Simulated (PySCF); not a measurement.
How the method moves the HOMO and LUMO of `Cc1ccoc1`

Compound: C5H6O.
Structure used (PBE0-D3(BJ)/def2-SVP), in Å, numbered top down from 1:
```xyz
12
C5H6O angstrom
C     -1.7106   -0.1363   -0.3808
C     -0.2746    0.0567   -0.0287
C      0.8022   -0.8763   -0.2154
C      1.9241   -0.2634    0.2541
O      1.6301    0.9673    0.7138
C      0.3042    1.1541    0.5410
H     -2.3038    0.7569   -0.1391
H     -1.8355   -0.3419   -1.4558
H     -2.1470   -0.9875    0.1657
H      0.7394   -1.8746   -0.6444
H      2.9656   -0.5673    0.3234
H     -0.0942    2.1122    0.8661
```

Basis pcSseg-2 throughout (PySCF), one geometry. Isolated species at its PBE0-D3(BJ)/def2-SVP geometry, gas phase.

How do the orbital energies, the gap and the dipole change with the method?

```csv
method,kind,HOMO (eV),LUMO (eV),gap (eV),μ (D),SCF cycles
BLYP,GGA,-5.30,-0.51,4.80,0.86,16
B97-D,GGA,-5.37,-0.53,4.84,0.85,16
OPBE,GGA,-5.40,-0.49,4.91,0.79,16
KT2,GGA,-5.42,-0.59,4.83,0.86,16
KT3,GGA,-5.42,-0.58,4.84,0.83,16
PBE,GGA,-5.46,-0.62,4.84,0.84,16
BP86,GGA,-5.54,-0.69,4.85,0.85,16
LDA,LDA,-5.65,-0.83,4.82,0.93,15
B97-2,global hybrid,-6.22,0.29,6.51,0.89,14
B3LYP,global hybrid,-6.28,0.09,6.37,0.92,14
PBE0,global hybrid,-6.47,0.34,6.81,0.90,14
mPW1PW91,global hybrid,-6.49,0.32,6.81,0.90,14
BHandHLYP,global hybrid,-7.33,1.23,8.56,0.98,13
CAM-B3LYP,range-separated hybrid,-7.76,1.40,9.17,0.95,13
wB97X-D,range-separated hybrid,-8.27,2.14,10.41,0.91,14
HF,Hartree–Fock,-8.51,2.69,11.19,1.01,11
LC-wPBE,range-separated hybrid,-9.10,2.49,11.59,0.91,13
```

The HOMO spans 3.79 eV, from BLYP down to LC-wPBE, and the gap runs from 4.80 eV (BLYP) to 11.59 eV (LC-wPBE). Over the methods BLYP (0 %), B97-D (0 %), OPBE (0 %), KT2 (0 %), KT3 (0 %), PBE (0 %), BP86 (0 %), LDA (0 %), B97-2 (21 %), B3LYP (20 %), PBE0 (25 %), mPW1PW91 (25 %), BHandHLYP (50 %), HF (100 %), a straight line through the gap against the share of exact exchange rises by 0.66 eV for each 10 % (correlation coefficient 0.995). The dipole ranges from 0.79 D (OPBE) to 1.01 D (HF). This basis has no diffuse functions.

The vertical ΔSCF ionisation energy at wB97X-D/def2-SVPD is 8.60 eV; −ε(HOMO) comes closest to it with HF (8.51 eV).

Run times: 17 timed runs behind this (inputs of 12 atoms) took 19 to 61 s of wall time each (median 51 s), on one thread of Arm Neoverse V1 (where recorded). Among them: HF/pcSseg-2 NMR shielding, 19 s; B3LYP/pcSseg-2 NMR shielding, 40 s; LDA/pcSseg-2 NMR shielding, 44 s; B97-D/pcSseg-2 NMR shielding, 51 s; BP86/pcSseg-2 NMR shielding, 52 s; LC-wPBE/pcSseg-2 NMR shielding, 61 s. The times give a sense of scale, and aren't a controlled comparison. Some hosts were shared with other jobs.
